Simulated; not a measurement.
Harmonic frequencies (cm⁻¹) at PBE0-D4/def2-TZVP from the program: 223, 399, 481, 581, 678, 735, 834, 951, 977, 1123, 1208, 1264, 1339, 1566, 1755, 3160, 3304, 3802.

Each molecule was computed in one conformer, which needn't be the lowest.

Problem. Which molecule is it?
A. `OC1=CC=N1`
B. `C=C(O)C#N`
C. `C=C1N=C1O`
D. `CN=C=C=O`

Solution. A.

Wall times of runs on species here: PBE0-D4/def2-TZVP vibrational analysis (4 runs), 1.8 to 2.9 min each. They ran on 2 threads of Arm Neoverse N1 or Arm Neoverse V1. Shared hosts; development build.
